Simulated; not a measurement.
Born–Oppenheimer molecular dynamics of CH$_{3}$SSi (6 atoms, charge 0, multiplicity 2). It starts at the highest image of a converged band, a first-order saddle point between two minima.

Theory: UKS BLYP/def2-SVPD.

```yaml
ensemble: NVE (velocity Verlet)
time_step: 0.5 fs
steps_asked: 200
starting_velocities_drawn_for: 100 K
seed: 11694
```

Frames 2.5 fs apart, positions in Å.

Velocities at 20.0 fs (Å/ps):

```
Si 0.06 0.85 1.66
C 10.66 -9.68 -4.55
S -1.18 2.74 2.80
H 9.76 13.41 -14.39
H -18.82 4.44 -3.45
H -82.26 -13.27 -63.08
```

```xyz
6
Properties=species:S:1:pos:R:3 time_fs=20.0 energy_less_start_eV=-0.739 T=1529
Si -0.821 0.333 -0.599
C 0.363 -0.255 0.616
S 1.276 -0.306 2.003
H -1.079 -0.639 -1.702
H -1.135 1.757 -0.900
H 0.380 -1.032 -0.596
6
Properties=species:S:1:pos:R:3 time_fs=22.5 energy_less_start_eV=-0.267 T=618
Si -0.820 0.336 -0.594
C 0.387 -0.281 0.600
S 1.273 -0.299 2.009
H -1.064 -0.604 -1.736
H -1.179 1.775 -0.911
H 0.225 -1.059 -0.685
6
Properties=species:S:1:pos:R:3 time_fs=25.0 energy_less_start_eV=-0.312 T=707
Si -0.821 0.340 -0.587
C 0.405 -0.309 0.576
S 1.269 -0.293 2.012
H -1.067 -0.567 -1.765
H -1.209 1.793 -0.925
H 0.193 -1.090 -0.644
6
Properties=species:S:1:pos:R:3 time_fs=27.5 energy_less_start_eV=-1.099 T=2226
Si -0.822 0.347 -0.579
C 0.416 -0.339 0.542
S 1.263 -0.287 2.012
H -1.079 -0.529 -1.780
H -1.222 1.795 -0.931
H 0.296 -1.133 -0.459
6
Properties=species:S:1:pos:R:3 time_fs=30.0 energy_less_start_eV=-1.875 T=3719
Si -0.825 0.356 -0.570
C 0.421 -0.372 0.502
S 1.257 -0.282 2.010
H -1.089 -0.491 -1.780
H -1.220 1.778 -0.921
H 0.512 -1.192 -0.139
6
Properties=species:S:1:pos:R:3 time_fs=32.5 energy_less_start_eV=-1.941 T=3840
Si -0.828 0.368 -0.562
C 0.427 -0.398 0.470
S 1.249 -0.277 2.004
H -1.092 -0.458 -1.771
H -1.210 1.754 -0.886
H 0.790 -1.382 0.155
6
Properties=species:S:1:pos:R:3 time_fs=35.0 energy_less_start_eV=-0.999 T=2033
Si -0.831 0.379 -0.555
C 0.438 -0.425 0.448
S 1.239 -0.270 1.997
H -1.094 -0.432 -1.766
H -1.194 1.760 -0.827
H 1.033 -1.598 0.374
6
Properties=species:S:1:pos:R:3 time_fs=37.5 energy_less_start_eV=-0.587 T=1239
Si -0.835 0.386 -0.549
C 0.464 -0.467 0.436
S 1.229 -0.261 1.990
H -1.101 -0.413 -1.773
H -1.166 1.815 -0.747
H 1.136 -1.654 0.510
6
Properties=species:S:1:pos:R:3 time_fs=40.0 energy_less_start_eV=-1.130 T=2277
Si -0.837 0.390 -0.542
C 0.501 -0.523 0.432
S 1.217 -0.251 1.982
H -1.111 -0.391 -1.791
H -1.119 1.891 -0.648
H 1.084 -1.547 0.530
6
Properties=species:S:1:pos:R:3 time_fs=42.5 energy_less_start_eV=-1.003 T=2056
Si -0.838 0.392 -0.535
C 0.542 -0.579 0.438
S 1.205 -0.237 1.975
H -1.125 -0.354 -1.813
H -1.048 1.937 -0.534
H 0.944 -1.430 0.411
6
Properties=species:S:1:pos:R:3 time_fs=45.0 energy_less_start_eV=-2.066 T=4075
Si -0.837 0.391 -0.527
C 0.571 -0.605 0.452
S 1.193 -0.222 1.968
H -1.142 -0.296 -1.836
H -0.954 1.927 -0.414
H 0.889 -1.654 0.151
6
Properties=species:S:1:pos:R:3 time_fs=47.5 energy_less_start_eV=-1.322 T=2656
Si -0.833 0.389 -0.518
C 0.594 -0.624 0.466
S 1.180 -0.205 1.960
H -1.158 -0.215 -1.858
H -0.850 1.871 -0.297
H 0.825 -1.890 -0.142
```

Of the whole run (100 fs, mean temperature of the second half 2372 K): The conserved energy stayed within 3.9 meV per atom of its start (net change 0.15 meV per atom), so there is no drift, though single steps change it by up to 22 meV in the whole system, a sign of fast motions only just resolved. The system heated up, since it started high on the potential surface and ran downhill. A run of 0.1 ps of so small a system gives no equilibrium averages.

Time of the run: 7.3 min on 2 threads of Arm Neoverse V2, on a shared host, peak memory 0.19 GiB.
